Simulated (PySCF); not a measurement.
# C4H5F: core binding energies at several levels of theory, part 2 of 3

PySCF 2.14.0. Atoms count from 0.

### 6 X-ray photoelectron lines: PBE, X2C

Job settings and geometry (Å):

```
{"job": {"kind": "xps", "xc": "PBE"}, "charge": 0, "multiplicity": 1}
C      1.419274    -0.394076     0.330098
C      0.109178     0.139892    -0.067420
C     -0.712334     0.987978    -0.588462
F     -0.907556     2.125467    -1.207250
C     -1.402856    -0.180160    -0.035398
H      1.602939    -1.370978    -0.145660
H      2.231850     0.289863     0.046950
H      1.461176    -0.553365     1.419823
H     -1.949894    -0.107823     0.921114
H     -1.803623    -0.963372    -0.702701
```

With the program's defaults for keys left out, this is: delta-SCF UKS PBE, pcX-2 on the ionised atom, pcseg-1 elsewhere, spin-free X2C.

The log of the run:

```text
ground state, core basis on atom 0 (C), 126 functions
  cycle   1  E = -254.92880562  |g| = 4.94e-01
  cycle   2  E = -254.82842519  |g| = 8.03e-01
  cycle   3  E = -254.97085337  |g| = 2.56e-01
  cycle   4  E = -254.98726925  |g| = 4.95e-02
  cycle   5  E = -254.98767737  |g| = 1.94e-02
  cycle   6  E = -254.98775377  |g| = 4.35e-03
  cycle   7  E = -254.98775685  |g| = 1.52e-03
  cycle   8  E = -254.98775836  |g| = 2.63e-04
  E(ground) = -254.98753539 Eh
hole in C 1s of atom 0
  cycle   1  E = -243.76223236  |g| = 1.52e+00
  cycle   2  E = -242.43665298  |g| = 2.21e+00
  cycle   3  E = -244.02835438  |g| = 7.36e-01
  cycle   4  E = -244.14858782  |g| = 5.74e-01
  cycle   5  E = -244.30672194  |g| = 9.09e-02
  cycle   6  E = -244.30886844  |g| = 6.29e-02
  cycle   7  E = -244.31042040  |g| = 1.60e-02
  cycle   8  E = -244.31051764  |g| = 3.41e-03
  cycle   9  E = -244.31052248  |g| = 1.17e-03
  cycle  10  E = -244.31052274  |g| = 3.01e-04
  E(ion) = -244.31034133 Eh   <S^2> = 0.7602   hole on atom = 1.000   binding energy = 290.541 eV
ground state, core basis on atom 1 (C), 126 functions
  cycle   1  E = -254.99226289  |g| = 7.45e-02
  cycle   2  E = -254.99194379  |g| = 4.19e-02
  cycle   3  E = -254.99133499  |g| = 6.53e-02
  cycle   4  E = -254.99232928  |g| = 1.24e-02
  cycle   5  E = -254.99236726  |g| = 1.10e-03
  cycle   6  E = -254.99236814  |g| = 3.55e-04
  E(ground) = -254.99201791 Eh
hole in C 1s of atom 1
  cycle   1  E = -243.76477860  |g| = 1.54e+00
  cycle   2  E = -242.14599451  |g| = 2.41e+00
  cycle   3  E = -244.14760082  |g| = 6.72e-01
  cycle   4  E = -244.25079137  |g| = 4.62e-01
  cycle   5  E = -244.32356486  |g| = 1.33e-01
  cycle   6  E = -244.33009526  |g| = 4.47e-02
  cycle   7  E = -244.33098588  |g| = 1.27e-02
  cycle   8  E = -244.33105378  |g| = 6.02e-03
  cycle   9  E = -244.33107235  |g| = 1.38e-03
  cycle  10  E = -244.33107278  |g| = 7.39e-04
  cycle  11  E = -244.33107376  |g| = 3.04e-04
  E(ion) = -244.33071524 Eh   <S^2> = 0.7722   hole on atom = 1.000   binding energy = 290.109 eV
ground state, core basis on atom 2 (C), 126 functions
  cycle   1  E = -254.99562390  |g| = 7.98e-02
  cycle   2  E = -254.99413830  |g| = 8.60e-02
  cycle   3  E = -254.99485401  |g| = 6.44e-02
  cycle   4  E = -254.99581153  |g| = 2.14e-02
  cycle   5  E = -254.99589442  |g| = 7.59e-04
  cycle   6  E = -254.99589433  |g| = 4.24e-04
  E(ground) = -254.99546098 Eh
hole in C 1s of atom 2
  cycle   1  E = -243.70757442  |g| = 1.53e+00
  cycle   2  E = -241.54654034  |g| = 2.65e+00
  cycle   3  E = -244.05101479  |g| = 6.69e-01
  cycle   4  E = -244.05892792  |g| = 7.02e-01
  cycle   5  E = -244.25935236  |g| = 1.58e-01
  cycle   6  E = -244.26965764  |g| = 4.91e-02
  cycle   7  E = -244.27068582  |g| = 1.58e-02
  cycle   8  E = -244.27079502  |g| = 4.25e-03
  cycle   9  E = -244.27080275  |g| = 1.35e-03
  cycle  10  E = -244.27080456  |g| = 7.68e-04
  cycle  11  E = -244.27080536  |g| = 3.87e-04
  E(ion) = -244.27034382 Eh   <S^2> = 0.7735   hole on atom = 1.000   binding energy = 291.845 eV
ground state, core basis on atom 3 (F), 126 functions
  cycle   1  E = -255.03944972  |g| = 1.41e-01
  cycle   2  E = -255.03807339  |g| = 1.05e-01
  cycle   3  E = -255.03793271  |g| = 1.06e-01
  cycle   4  E = -255.03964106  |g| = 2.57e-02
  cycle   5  E = -255.03980454  |g| = 1.22e-03
  cycle   6  E = -255.03980603  |g| = 6.29e-04
  cycle   7  E = -255.03980650  |g| = 1.24e-04
  E(ground) = -255.03962550 Eh
hole in F 1s of atom 3
  cycle   1  E = -228.68481930  |g| = 2.61e+00
  cycle   2  E = -227.27481891  |g| = 2.82e+00
  cycle   3  E = -228.70725897  |g| = 1.25e+00
  cycle   4  E = -229.32718704  |g| = 7.41e-01
  cycle   5  E = -229.59415213  |g| = 1.09e-01
  cycle   6  E = -229.59416636  |g| = 1.01e-01
  cycle   7  E = -229.59924347  |g| = 1.30e-02
  cycle   8  E = -229.59932309  |g| = 3.82e-03
  cycle   9  E = -229.59933067  |g| = 1.22e-03
  cycle  10  E = -229.59933157  |g| = 2.68e-04
  E(ion) = -229.59907110 Eh   <S^2> = 0.7550   hole on atom = 1.000   binding energy = 692.273 eV
ground state, core basis on atom 4 (C), 126 functions
  cycle   1  E = -254.98919233  |g| = 9.67e-02
  cycle   2  E = -254.98662229  |g| = 1.37e-01
  cycle   3  E = -254.98953870  |g| = 4.17e-02
  cycle   4  E = -254.98964938  |g| = 3.15e-02
  cycle   5  E = -254.98990012  |g| = 1.03e-03
  cycle   6  E = -254.98990118  |g| = 3.76e-04
  E(ground) = -254.98950700 Eh
hole in C 1s of atom 4
  cycle   1  E = -243.76496187  |g| = 1.52e+00
  cycle   2  E = -242.49635194  |g| = 2.23e+00
  cycle   3  E = -244.23201319  |g| = 4.82e-01
  cycle   4  E = -244.26947633  |g| = 3.99e-01
  cycle   5  E = -244.31820197  |g| = 9.98e-02
  cycle   6  E = -244.32128541  |g| = 5.14e-02
  cycle   7  E = -244.32252898  |g| = 1.57e-02
  cycle   8  E = -244.32264769  |g| = 2.97e-03
  cycle   9  E = -244.32265166  |g| = 3.88e-04
  E(ion) = -244.32222968 Eh   <S^2> = 0.7622   hole on atom = 1.000   binding energy = 290.271 eV
```

Wall time 11 s (1 thread of Arm Neoverse V2, shared host); peak memory 0.52 GiB.

Binding energies by hole, beside the orbital energy of the ground state; the difference holds orbital relaxation and, for a density functional, its self-interaction error:

| hole | stands for | environment | ΔSCF (eV) | −ε (eV) | ⟨S²⟩ |
| --- | --- | --- | --- | --- | --- |
| C1s on C0 | C0 | allylic methyl carbon | 290.54 | 269.6 | 0.760 |
| C1s on C1 | C1 | fully substituted alkene carbon | 290.11 | 269.6 | 0.772 |
| C1s on C2 | C2 | fully substituted alkene carbon | 291.85 | 271.3 | 0.774 |
| F1s on F3 | F3 | vinylic fluorine | 692.27 | 661.5 | 0.755 |
| C1s on C4 | C4 | three-membered-ring carbon | 290.27 | 269.6 | 0.762 |

### 7 X-ray photoelectron lines: HF, X2C

The job, as its differences from that of step 6:

```diff
@@ -1,2 +1,2 @@
-{"job": {"kind": "xps", "xc": "PBE"}, "charge": 0, "multiplicity": 1}
+{"job": {"kind": "xps", "xc": "HF"}, "charge": 0, "multiplicity": 1}
 C      1.419274    -0.394076     0.330098
```

Method: delta-SCF UKS HF, pcX-2 on the ionised atom, pcseg-1 elsewhere, spin-free X2C.

The log of the run:

```text
ground state, core basis on atom 0 (C), 126 functions
  cycle   1  E = -253.72246451  |g| = 4.97e-01
  cycle   2  E = -253.78326366  |g| = 2.32e-01
  cycle   3  E = -253.79434410  |g| = 6.80e-02
  cycle   4  E = -253.79572046  |g| = 1.49e-02
  cycle   5  E = -253.79579634  |g| = 3.79e-03
  cycle   6  E = -253.79580615  |g| = 1.25e-03
  cycle   7  E = -253.79580735  |g| = 4.56e-04
  E(ground) = -253.79580735 Eh
hole in C 1s of atom 0
  cycle   1  E = -242.54173267  |g| = 1.49e+00
  cycle   2  E = -242.89170113  |g| = 7.53e-01
  cycle   3  E = -243.07963980  |g| = 1.25e-01
  cycle   4  E = -243.08605575  |g| = 4.12e-02
  cycle   5  E = -243.08699252  |g| = 1.63e-02
  cycle   6  E = -243.08745352  |g| = 9.32e-03
  cycle   7  E = -243.08766477  |g| = 3.84e-03
  cycle   8  E = -243.08770214  |g| = 1.98e-03
  cycle   9  E = -243.08771374  |g| = 1.69e-03
  cycle  10  E = -243.08772297  |g| = 1.55e-03
  cycle  11  E = -243.08774941  |g| = 1.25e-03
  cycle  12  E = -243.08778573  |g| = 6.36e-04
  cycle  13  E = -243.08779378  |g| = 2.37e-04
  E(ion) = -243.08779378 Eh   <S^2> = 0.7946   hole on atom = 1.000   binding energy = 291.380 eV
ground state, core basis on atom 1 (C), 126 functions
  cycle   1  E = -253.80435638  |g| = 3.29e-02
  cycle   2  E = -253.80450533  |g| = 6.27e-03
  cycle   3  E = -253.80451520  |g| = 3.21e-03
  cycle   4  E = -253.80451763  |g| = 6.41e-04
  cycle   5  E = -253.80451780  |g| = 2.42e-04
  E(ground) = -253.80451780 Eh
hole in C 1s of atom 1
  cycle   1  E = -242.54691973  |g| = 1.51e+00
  cycle   2  E = -242.79464723  |g| = 9.71e-01
  cycle   3  E = -243.10536013  |g| = 1.63e-01
  cycle   4  E = -243.11723050  |g| = 4.40e-02
  cycle   5  E = -243.11874732  |g| = 2.36e-02
  cycle   6  E = -243.12015052  |g| = 1.72e-02
  cycle   7  E = -243.12147340  |g| = 1.26e-02
  cycle   8  E = -243.12238729  |g| = 9.05e-03
  cycle   9  E = -243.12288717  |g| = 5.11e-03
  cycle  10  E = -243.12305748  |g| = 2.60e-03
  cycle  11  E = -243.12309186  |g| = 1.06e-03
  cycle  12  E = -243.12309549  |g| = 5.84e-04
  cycle  13  E = -243.12309643  |g| = 3.18e-04
  E(ion) = -243.12309643 Eh   <S^2> = 0.9501   hole on atom = 1.000   binding energy = 290.656 eV
ground state, core basis on atom 2 (C), 126 functions
  cycle   1  E = -253.80775720  |g| = 3.69e-02
  cycle   2  E = -253.80796757  |g| = 1.35e-02
  cycle   3  E = -253.80800458  |g| = 5.78e-03
  cycle   4  E = -253.80801321  |g| = 6.76e-04
  cycle   5  E = -253.80801348  |g| = 2.88e-04
  E(ground) = -253.80801348 Eh
hole in C 1s of atom 2
  cycle   1  E = -242.47640501  |g| = 1.50e+00
  cycle   2  E = -242.73262483  |g| = 9.79e-01
  cycle   3  E = -243.03439203  |g| = 1.60e-01
  cycle   4  E = -243.04668021  |g| = 4.64e-02
  cycle   5  E = -243.04858396  |g| = 2.58e-02
  cycle   6  E = -243.05020275  |g| = 1.86e-02
  cycle   7  E = -243.05152743  |g| = 1.44e-02
  cycle   8  E = -243.05242570  |g| = 1.06e-02
  cycle   9  E = -243.05322389  |g| = 6.09e-03
  cycle  10  E = -243.05348195  |g| = 2.87e-03
  cycle  11  E = -243.05352604  |g| = 1.10e-03
  cycle  12  E = -243.05352996  |g| = 5.35e-04
  cycle  13  E = -243.05353067  |g| = 2.83e-04
  E(ion) = -243.05353067 Eh   <S^2> = 0.9712   hole on atom = 1.000   binding energy = 292.644 eV
ground state, core basis on atom 3 (F), 126 functions
  cycle   1  E = -253.85345378  |g| = 4.20e-02
  cycle   2  E = -253.85360805  |g| = 1.09e-02
  cycle   3  E = -253.85362779  |g| = 5.81e-03
  cycle   4  E = -253.85363340  |g| = 9.06e-04
  cycle   5  E = -253.85363385  |g| = 2.71e-04
  E(ground) = -253.85363385 Eh
hole in F 1s of atom 3
  cycle   1  E = -227.49889111  |g| = 2.56e+00
  cycle   2  E = -228.13602738  |g| = 1.21e+00
  cycle   3  E = -228.39347365  |g| = 1.30e-01
  cycle   4  E = -228.39866946  |g| = 6.27e-02
  cycle   5  E = -228.40043016  |g| = 1.35e-02
  cycle   6  E = -228.40063782  |g| = 5.92e-03
  cycle   7  E = -228.40068174  |g| = 2.62e-03
  cycle   8  E = -228.40069836  |g| = 1.79e-03
  cycle   9  E = -228.40071075  |g| = 1.57e-03
  cycle  10  E = -228.40072427  |g| = 1.44e-03
  cycle  11  E = -228.40074946  |g| = 1.23e-03
  cycle  12  E = -228.40078155  |g| = 9.44e-04
  cycle  13  E = -228.40080140  |g| = 6.80e-04
  cycle  14  E = -228.40081222  |g| = 3.53e-04
  E(ion) = -228.40081222 Eh   <S^2> = 0.7774   hole on atom = 1.000   binding energy = 692.607 eV
ground state, core basis on atom 4 (C), 126 functions
  cycle   1  E = -253.79969492  |g| = 6.07e-02
  cycle   2  E = -253.80008031  |g| = 3.64e-02
  cycle   3  E = -253.80028570  |g| = 3.30e-03
  cycle   4  E = -253.80028907  |g| = 7.08e-04
  cycle   5  E = -253.80028928  |g| = 3.51e-04
  E(ground) = -253.80028928 Eh
hole in C 1s of atom 4
  cycle   1  E = -242.54323556  |g| = 1.49e+00
  cycle   2  E = -242.86676625  |g| = 8.33e-01
  cycle   3  E = -243.09361184  |g| = 1.24e-01
  cycle   4  E = -243.10018239  |g| = 3.02e-02
  cycle   5  E = -243.10091365  |g| = 1.79e-02
  cycle   6  E = -243.10146607  |g| = 1.09e-02
  cycle   7  E = -243.10176993  |g| = 5.05e-03
  cycle   8  E = -243.10184277  |g| = 1.73e-03
  cycle   9  E = -243.10185050  |g| = 6.89e-04
  cycle  10  E = -243.10185193  |g| = 5.11e-04
  cycle  11  E = -243.10185290  |g| = 4.61e-04
  E(ion) = -243.10185290 Eh   <S^2> = 0.7982   hole on atom = 1.000   binding energy = 291.119 eV
```

Run time: 11 s. Hardware: 1 thread of Arm Neoverse V2, shared host; peak memory 0.52 GiB.

Binding energies by hole, beside the orbital energy of the ground state; the difference holds orbital relaxation and, for a density functional, its self-interaction error:

| hole | stands for | environment | ΔSCF (eV) | −ε (eV) | ⟨S²⟩ |
| --- | --- | --- | --- | --- | --- |
| C1s on C0 | C0 | allylic methyl carbon | 291.38 | 306.2 | 0.795 |
| C1s on C1 | C1 | fully substituted alkene carbon | 290.66 (doubtful) | 306.3 | 0.950 |
| C1s on C2 | C2 | fully substituted alkene carbon | 292.64 (doubtful) | 308.3 | 0.971 |
| F1s on F3 | F3 | vinylic fluorine | 692.61 | 717.2 | 0.777 |
| C1s on C4 | C4 | three-membered-ring carbon | 291.12 | 306.3 | 0.798 |

Doubtful: the ion did not converge, its hole moved, or its ⟨S²⟩ is well above 0.75.

### 8 Core-electron binding energies: SCAN, X2C

The job, as its differences from that of step 7:

```diff
@@ -1,2 +1,2 @@
-{"job": {"kind": "xps", "xc": "HF"}, "charge": 0, "multiplicity": 1}
+{"job": {"kind": "xps", "basis": "pcX-1"}, "charge": 0, "multiplicity": 1}
 C      1.419274    -0.394076     0.330098
```

With the program's defaults for keys left out, this is: delta-SCF UKS SCAN, pcX-1 on the ionised atom, pcseg-1 elsewhere, spin-free X2C.

The log of the run:

```text
ground state, core basis on atom 0 (C), 105 functions
  cycle   1  E = -255.10802154  |g| = 4.61e-01
  cycle   2  E = -255.06791109  |g| = 6.13e-01
  cycle   3  E = -255.14836742  |g| = 1.70e-01
  cycle   4  E = -255.15560785  |g| = 4.66e-02
  cycle   5  E = -255.15601447  |g| = 1.88e-02
  cycle   6  E = -255.15608019  |g| = 4.53e-03
  cycle   7  E = -255.15608472  |g| = 1.32e-03
  cycle   8  E = -255.15608568  |g| = 4.64e-04
  E(ground) = -255.15932140 Eh
hole in C 1s of atom 0
  cycle   1  E = -243.89511048  |g| = 1.50e+00
  cycle   2  E = -243.05712285  |g| = 1.88e+00
  cycle   3  E = -244.24797918  |g| = 6.24e-01
  cycle   4  E = -244.35214631  |g| = 4.39e-01
  cycle   5  E = -244.44442450  |g| = 7.01e-02
  cycle   6  E = -244.44577250  |g| = 4.57e-02
  cycle   7  E = -244.44659226  |g| = 1.19e-02
  cycle   8  E = -244.44665195  |g| = 3.74e-03
  cycle   9  E = -244.44666423  |g| = 1.59e-03
  cycle  10  E = -244.44666856  |g| = 1.29e-03
  cycle  11  E = -244.44667215  |g| = 5.60e-04
  cycle  12  E = -244.44667335  |g| = 3.59e-04
  E(ion) = -244.44987225 Eh   <S^2> = 0.7686   hole on atom = 1.000   binding energy = 291.419 eV
ground state, core basis on atom 1 (C), 105 functions
  cycle   1  E = -255.15682298  |g| = 4.49e-02
  cycle   2  E = -255.15622318  |g| = 6.61e-02
  cycle   3  E = -255.15717884  |g| = 1.88e-02
  cycle   4  E = -255.15726170  |g| = 4.40e-03
  cycle   5  E = -255.15726648  |g| = 5.59e-04
  cycle   6  E = -255.15726681  |g| = 1.84e-04
  E(ground) = -255.16106975 Eh
hole in C 1s of atom 1
  cycle   1  E = -243.89431354  |g| = 1.52e+00
  cycle   2  E = -242.74314250  |g| = 2.11e+00
  cycle   3  E = -244.29293334  |g| = 6.48e-01
  cycle   4  E = -244.41995001  |g| = 3.49e-01
  cycle   5  E = -244.46153911  |g| = 1.11e-01
  cycle   6  E = -244.46600439  |g| = 3.59e-02
  cycle   7  E = -244.46663346  |g| = 1.11e-02
  cycle   8  E = -244.46673077  |g| = 6.73e-03
  cycle   9  E = -244.46678379  |g| = 3.03e-03
  cycle  10  E = -244.46680827  |g| = 2.13e-03
  cycle  11  E = -244.46681307  |g| = 7.63e-04
  cycle  12  E = -244.46681417  |g| = 2.14e-04
  E(ion) = -244.47042702 Eh   <S^2> = 0.8012   hole on atom = 1.000   binding energy = 290.907 eV
ground state, core basis on atom 2 (C), 105 functions
  cycle   1  E = -255.15612214  |g| = 4.70e-02
  cycle   2  E = -255.15400840  |g| = 1.02e-01
  cycle   3  E = -255.15657886  |g| = 1.04e-02
  cycle   4  E = -255.15659403  |g| = 6.52e-03
  cycle   5  E = -255.15660096  |g| = 9.89e-04
  cycle   6  E = -255.15659983  |g| = 2.47e-04
  E(ground) = -255.16039438 Eh
hole in C 1s of atom 2
  cycle   1  E = -243.82578482  |g| = 1.51e+00
  cycle   2  E = -242.40047974  |g| = 2.25e+00
  cycle   3  E = -244.23182240  |g| = 5.74e-01
  cycle   4  E = -244.28405594  |g| = 4.93e-01
  cycle   5  E = -244.38740938  |g| = 1.44e-01
  cycle   6  E = -244.39508649  |g| = 3.28e-02
  cycle   7  E = -244.39562453  |g| = 9.06e-03
  cycle   8  E = -244.39573410  |g| = 5.73e-03
  cycle   9  E = -244.39577605  |g| = 4.09e-03
  cycle  10  E = -244.39581981  |g| = 2.71e-03
  cycle  11  E = -244.39583644  |g| = 1.17e-03
  cycle  12  E = -244.39583955  |g| = 7.00e-04
  cycle  13  E = -244.39584023  |g| = 2.18e-04
  E(ion) = -244.39997025 Eh   <S^2> = 0.8111   hole on atom = 1.000   binding energy = 292.806 eV
ground state, core basis on atom 3 (F), 105 functions
  cycle   1  E = -255.15370455  |g| = 4.18e-02
  cycle   2  E = -255.15310996  |g| = 5.74e-02
  cycle   3  E = -255.15383724  |g| = 1.80e-02
  cycle   4  E = -255.15389638  |g| = 1.17e-02
  cycle   5  E = -255.15392415  |g| = 1.32e-03
  cycle   6  E = -255.15392447  |g| = 3.55e-04
  E(ground) = -255.15917836 Eh
hole in F 1s of atom 3
  cycle   1  E = -228.77309844  |g| = 2.57e+00
  cycle   2  E = -227.85129907  |g| = 2.49e+00
  cycle   3  E = -228.97476012  |g| = 1.09e+00
  cycle   4  E = -229.48685281  |g| = 5.89e-01
  cycle   5  E = -229.65705080  |g| = 8.72e-02
  cycle   6  E = -229.65854889  |g| = 6.20e-02
  cycle   7  E = -229.66054672  |g| = 9.30e-03
  cycle   8  E = -229.66059488  |g| = 3.32e-03
  cycle   9  E = -229.66060545  |g| = 1.65e-03
  cycle  10  E = -229.66061438  |g| = 1.44e-03
  cycle  11  E = -229.66063089  |g| = 1.26e-03
  cycle  12  E = -229.66065564  |g| = 9.12e-04
  cycle  13  E = -229.66066270  |g| = 5.81e-04
  cycle  14  E = -229.66066227  |g| = 3.67e-04
  E(ion) = -229.67159222 Eh   <S^2> = 0.7644   hole on atom = 1.000   binding energy = 693.553 eV
ground state, core basis on atom 4 (C), 105 functions
  cycle   1  E = -255.15648198  |g| = 3.54e-02
  cycle   2  E = -255.15626890  |g| = 4.56e-02
  cycle   3  E = -255.15669221  |g| = 6.50e-03
  cycle   4  E = -255.15669064  |g| = 6.51e-03
  cycle   5  E = -255.15670118  |g| = 1.31e-03
  cycle   6  E = -255.15670211  |g| = 1.74e-04
  E(ground) = -255.15972394 Eh
hole in C 1s of atom 4
  cycle   1  E = -243.89529438  |g| = 1.50e+00
  cycle   2  E = -243.04713394  |g| = 1.94e+00
  cycle   3  E = -244.37860824  |g| = 4.52e-01
  cycle   4  E = -244.42745177  |g| = 3.02e-01
  cycle   5  E = -244.45509045  |g| = 7.97e-02
  cycle   6  E = -244.45700926  |g| = 3.72e-02
  cycle   7  E = -244.45767563  |g| = 1.33e-02
  cycle   8  E = -244.45777123  |g| = 4.53e-03
  cycle   9  E = -244.45779457  |g| = 1.44e-03
  cycle  10  E = -244.45779743  |g| = 6.83e-04
  cycle  11  E = -244.45779911  |g| = 3.44e-04
  E(ion) = -244.46059857 Eh   <S^2> = 0.7747   hole on atom = 1.000   binding energy = 291.138 eV
```

Wall time 16 s (1 thread of Arm Neoverse V2, shared host); peak memory 0.52 GiB.

Binding energies by hole, beside the orbital energy of the ground state; the difference holds orbital relaxation and, for a density functional, its self-interaction error:

| hole | stands for | environment | ΔSCF (eV) | −ε (eV) | ⟨S²⟩ |
| --- | --- | --- | --- | --- | --- |
| C1s on C0 | C0 | allylic methyl carbon | 291.42 | 274.1 | 0.769 |
| C1s on C1 | C1 | fully substituted alkene carbon | 290.91 | 274.1 | 0.801 |
| C1s on C2 | C2 | fully substituted alkene carbon | 292.81 | 276.0 | 0.811 |
| F1s on F3 | F3 | vinylic fluorine | 693.55 | 667.3 | 0.764 |
| C1s on C4 | C4 | three-membered-ring carbon | 291.14 | 274.1 | 0.775 |

(Continued in part 3 of 3.)
